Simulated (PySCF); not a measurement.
Molecule: vinyl formate (C=COC=O, C3H4O2).

Bonds (- single, = double, # triple, : aromatic): C1=C2, C2-O3, O3-C4, C4=O5. C1 carries H6, H7; C2 carries H8; C4 carries H9. H6 is cis to O3; H7 is trans to O3.

Frames of a GFN2-xTB Langevin trajectory at 400 K; GIAO PBE0/pcSseg-1 shieldings in PySCF, gas phase, non-relativistic; equivalent atoms averaged within each frame.

References, each an isolated molecule treated in the same way: $^{13}$C (σ = 186.93 ppm), $^{1}$H (σ = 31.72 ppm) vs TMS; H2O for $^{17}$O (σ = 336.08 ppm). The references are static minima.

How do the shifts (ppm) fluctuate along the trajectory?

## Answers


```
         time (fs)     C4     C2     C1     O5     O3    H8    H9    H6    H7
optimised geometry  161.6  147.9  104.3  442.7  261.9  8.02  8.03  5.27  5.04
               250  170.4  157.0  110.5  491.6  273.4  8.43  7.81  5.77  5.00
               425  156.2  144.9  103.8  431.3  245.7  7.20  8.16  6.21  4.99
               625  162.3  154.3  115.5  452.1  258.5  7.60  8.86  6.08  5.92
               800  161.7  152.8  118.4  462.2  257.8  8.41  8.35  6.19  5.73
              1000  167.8  142.1  108.7  463.6  254.0  7.05  8.52  5.57  6.27
    mean of frames  163.7  150.2  111.4  460.2  257.9  7.74  8.34  5.96  5.58
standard deviation    5.6    6.4    5.7   21.8   10.0  0.65  0.39  0.28  0.57
```

5 frames give an uncertainty of the mean of about the standard deviation over 2.2 at best, since frames this close in time may not be independent; classical motion lacks zero-point vibration, and the reference would need the same averaging.

Run times: 6 timed runs behind this (PBE0/pcSseg-1 NMR shielding; inputs of 9 atoms) needed 4.5 to 8.6 s of wall time each (median 8.5 s), on one thread of Arm Neoverse N1 (where recorded). Some hosts were shared with other jobs, which can slow a run.
